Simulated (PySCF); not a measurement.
**How the method moves the bond dissociation enthalpies of 1,2-dichloro-2-fluoropropane**

Structure: `C[C@](F)(Cl)CCl` (C3H5Cl2F). Non-hydrogen atoms are numbered in `[CH3:1][C@:2]([F:3])([Cl:4])[CH2:5][Cl:6]`.

All levels share the PBE0-D3(BJ)/def2-SVP structures and the GFN2-xTB thermal terms; only the single-point energies (PySCF) change. Values are bond dissociation enthalpies (298 K, kJ/mol).

| level | C2–Cl4 | C5–Cl6 | C2–C5 | C1–C2 | C5–H |
| --- | --- | --- | --- | --- | --- |
| ωB97M-D3(BJ)/def2-TZVP | 339 | 349 | 361 | 379 | 408 |
| M06-2X/def2-TZVP | 342 | 351 | 365 | 381 | 407 |

The widest spread is that of C2–C5: 4 kJ/mol, from 361 to 365.

Note: spin-orbit coupling is left out of the energies, which matters for open shells on the heavier atoms; the order of C2–Cl4 and C5–Cl6 is undecided: the gaps lie inside the method's error (some 10 kJ/mol, one structure a species); the order of C5–Cl6 and C2–C5 (ΔE differs by -23, ΔH by -14, ΔG by 3 kJ/mol) hangs on zero-point and thermal terms.

Of two timed runs behind this (inputs of 11 atoms), the shorter needed 3.7 min of wall time and the longer 8.6 min, on one thread of Intel Xeon Platinum 8559C. The hosts were shared, so the times are rough.
